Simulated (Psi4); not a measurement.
# C2F4 (SMILES FC(F)=C(F)F): TPSS/6-31G(d) (spherical functions)

What is the vertical ionisation energy of C2F4 at TPSS/6-31G* (spherical functions)? 

The calculation is run with Psi4 1.11.

### 1 Starting point

C2F4: 6 atoms, total charge 0, spin state singlet. As SMILES, `FC(F)=C(F)F`. The shape is that of a PBE0-D4/def2-TZVP optimisation.

Bond lengths: F1–C2 1.310 Å, C2–F3 1.310 Å, C2–C4 1.320 Å, C4–F5 1.310 Å, C4–F6 1.310 Å. Angles: F1–C2–F3 113.3°, F1–C2–C4 123.4°, F3–C2–C4 123.4°, C2–C4–F5 123.4°, C2–C4–F6 123.4°, F5–C4–F6 113.3°.

### 2 Energy and gradient at TPSS/6-31G(d) (spherical functions)

c2f4.in reads:

```
memory 1600 MB

molecule system {
  0 1
  F      1.169200    -1.134500    -0.708000
  C      0.202500    -0.640200     0.025700
  F     -0.337500    -1.520600     0.832300
  C     -0.188400     0.618800    -0.041100
  F      0.351500     1.499300    -0.847600
  F     -1.155200     1.113100     0.692600
  units angstrom
  symmetry c1
}

set basis 6-31G*
set reference rks
set puream true
set e_convergence 1e-09
set d_convergence 1e-08
set scf_type pk
set dft_radial_points 99
set dft_spherical_points 590

E, wfn = gradient('tpss', return_wfn=True)
oeprop(wfn, 'MAYER_INDICES', 'WIBERG_LOWDIN_INDICES', 'MULLIKEN_CHARGES', title='TPSS')
```

On the command line:

```sh
$ psi4 -i c2f4.in -o c2f4.out -n 1
```

c2f4.out, shortened:

```text
[...]
  Running in c1 symmetry.
[...]
  Nuclear repulsion =  245.555220689731556
[...]
  Multiplicity = 1
[...]
  Nalpha       = 24
  Nbeta        = 24
[...]
    Number of basis functions: 84
[...]
   @RKS iter   1:  -475.48061716736311    2.50123e-02   4.73900e-03 ADIIS/DIIS
[...]
   @RKS iter  10:  -475.53804511781271   -5.68434e-13   8.11057e-09 DIIS
[...]
    Orbital Energies [Eh]
    ---------------------
    Doubly Occupied:
       1A    -24.469229     2A    -24.469173     3A    -24.469169
       4A    -24.469145     5A    -10.161624     6A    -10.160960
       7A     -1.223749     8A     -1.209728     9A     -1.167036
      10A     -1.156412    11A     -0.735625    12A     -0.594238
      13A     -0.551568    14A     -0.546425    15A     -0.503921
      16A     -0.491516    17A     -0.445422    18A     -0.416508
      19A     -0.391302    20A     -0.386721    21A     -0.383554
      22A     -0.381214    23A     -0.363988    24A     -0.205234
[...]
  @RKS Final Energy:  -475.53804511781271
   => Energetics <=
    Nuclear Repulsion Energy =            245.5552206897315557
    One-Electron Energy =               -1147.3719490153200695
    Two-Electron Energy =                 479.0907937692088012
    DFT Exchange-Correlation Energy =     -52.8121105614329664
    Empirical Dispersion Energy =           0.0000000000000000
    VV10 Nonlocal Energy =                  0.0000000000000000
    Total Energy =                       -475.5380451178127146
[...]
 Multipole Moments:
 ------------------------------------------------------------------------------------
     Multipole            Electronic (a.u.)      Nuclear  (a.u.)        Total (a.u.)
 ------------------------------------------------------------------------------------
 L = 1.  Multiply by 2.5417464519 to convert [e a0] to [Debye]
 Dipole X            :          0.0001181            0.0000453            0.0001634
 Dipole Y            :         -0.0000540           -0.0000226           -0.0000767
 Dipole Z            :         -0.0000989           -0.0000226           -0.0001216
 Magnitude           :                                                    0.0002176
[...]
  -Total Gradient:
     Atom            X                  Y                   Z
    ------   -----------------  -----------------  -----------------
       1       -0.018559399269     0.008104247890     0.014557563144
       2        0.001553232705    -0.004915508967     0.000240194830
       3        0.011141615595     0.015682372960    -0.015790978396
       4       -0.001487224721     0.004888397015    -0.000290378885
       5       -0.011162248924    -0.015691172911     0.015814388204
       6        0.018514122536    -0.008068331106    -0.014530869291
[...]
  Mulliken Charges: (a.u.)
   Center  Symbol    Alpha    Beta     Spin     Total
       1     F     4.62172  4.62172  0.00000 -0.24344
       2     C     2.75653  2.75653  0.00000  0.48694
       3     F     4.62174  4.62174  0.00000 -0.24348
       4     C     2.75654  2.75654  0.00000  0.48693
       5     F     4.62173  4.62173  0.00000 -0.24345
       6     F     4.62175  4.62175  0.00000 -0.24350
   Total alpha = 24.00000, Total beta = 24.00000, Total charge =  0.00000
  Mayer Bond Indices:
[...]
```

Run time: 21 s. Hardware: 1 thread of Intel Xeon 6975P-C (Granite Rapids), shared host; peak memory 0.87 GiB.

### 3 The doublet cation at the same level

c2f4.xyz reads:

```xyz
6
C2F4
F      1.169200    -1.134500    -0.708000
C      0.202500    -0.640200     0.025700
F     -0.337500    -1.520600     0.832300
C     -0.188400     0.618800    -0.041100
F      0.351500     1.499300    -0.847600
F     -1.155200     1.113100     0.692600
```

c2f4_ase.py reads:

```python
import numpy as np
from ase.calculators.psi4 import Psi4
from ase.io import read

a = read('c2f4.xyz')
calc = Psi4(atoms=a, method='tpss', basis='6-31G*', memory='1600MB', num_threads=1, charge=1, multiplicity=2, label='psi4-calc', reference='uks')
calc.psi4.set_options({'puream': True, 'e_convergence': 1e-09, 'd_convergence': 1e-08, 'scf_type': 'pk', 'dft_radial_points': 99, 'dft_spherical_points': 590, 'maxiter': 100})
a.calc = calc

forces = a.get_forces()
print(f'energy: {a.get_potential_energy():.6f} eV')
print('forces / eV A^-1')
print(np.round(forces, 5))
```

On the command line:

```sh
$ python c2f4_ase.py
```

psi4-calc.dat, shortened:

```text
[...]
  Running in c1 symmetry.
[...]
  Nuclear repulsion =  245.555220689731556
[...]
  Multiplicity = 2
[...]
  Nalpha       = 24
  Nbeta        = 23
[...]
    Number of basis functions: 84
[...]
   @UKS iter   1:  -475.16685767250260    3.38772e-01   3.16664e-03 ADIIS/DIIS
[...]
   @UKS iter  12:  -475.18902617309004   -2.61480e-12   5.63924e-09 DIIS
[...]
   @S^2 Observed:                7.515466270E-01
[...]
  @UKS Final Energy:  -475.18902617309004
   => Energetics <=
    Nuclear Repulsion Energy =            245.5552206897315557
    One-Electron Energy =               -1133.0656216334959936
    Two-Electron Energy =                 464.6487195347355055
    DFT Exchange-Correlation Energy =     -52.3273447640610883
    Empirical Dispersion Energy =           0.0000000000000000
    VV10 Nonlocal Energy =                  0.0000000000000000
    Total Energy =                       -475.1890261730900420
[...]
 Multipole Moments:
 ------------------------------------------------------------------------------------
     Multipole            Electronic (a.u.)      Nuclear  (a.u.)        Total (a.u.)
 ------------------------------------------------------------------------------------
 L = 1.  Multiply by 2.5417464519 to convert [e a0] to [Debye]
 Dipole X            :          0.0001279            0.0000453            0.0001731
 Dipole Y            :         -0.0000586           -0.0000226           -0.0000813
 Dipole Z            :         -0.0000946           -0.0000226           -0.0001173
 Magnitude           :                                                    0.0002243
[...]
  -Total Gradient:
     Atom            X                  Y                   Z
    ------   -----------------  -----------------  -----------------
       1        0.016848209501    -0.018288396479    -0.009472324911
       2       -0.041747352509     0.134554501825    -0.007152374297
       3       -0.003868213587    -0.023624651581     0.011717235473
       4        0.041811332689    -0.134582166063     0.007106270120
       5        0.003844339289     0.023620803182    -0.011693072509
       6       -0.016888214528     0.018319915004     0.009494183248
[...]
```

The script printed:

```text
energy: -12930.552026 eV
forces / eV A^-1
[[-0.86637  0.94043  0.48709]
 [ 2.14674 -6.91907  0.36779]
 [ 0.19891  1.21483 -0.60252]
 [-2.15003  6.92049 -0.36542]
 [-0.19768 -1.21463  0.60128]
 [ 0.86843 -0.94205 -0.48821]]
```

Wall time 35 s (1 thread of Intel Xeon 6975P-C (Granite Rapids), shared host); peak memory 0.89 GiB.

### 4 Outcome

Level: TPSS/6-31G* (spherical functions).

| quantity | value |
| --- | --- |
| singlet C2F4: total energy | -475.53805 Eh |
| singlet C2F4: dipole moment | 0.00 D |
| singlet C2F4: HOMO energy | -5.58 eV |
| singlet C2F4: LUMO energy | 0.45 eV |
| singlet C2F4: HOMO–LUMO gap | 6.04 eV |
| singlet C2F4: largest force on an atom | 1.283 eV/Å |
| doublet cation: total energy | -475.18903 Eh |
| doublet cation: HOMO energy (highest over α and β) | -14.57 eV |
| doublet cation: LUMO energy (lowest over α and β) | -13.37 eV |
| doublet cation: ⟨S²⟩ | 0.752 |
| doublet cation: largest force on an atom | 7.256 eV/Å |
| vertical ionisation energy (to the doublet cation) | 9.497 eV |

The vertical ionisation energy comes to 9.50 eV (916 kJ/mol). The largest force (singlet C2F4) is 1.28 eV/Å: the shape isn't a stationary point for this species at this level. −ε(HOMO) before ionisation, 5.58 eV, is 3.91 eV below this ionisation energy. Mulliken charges (singlet C2F4) run from -0.24 on F6 to +0.49 on C2.
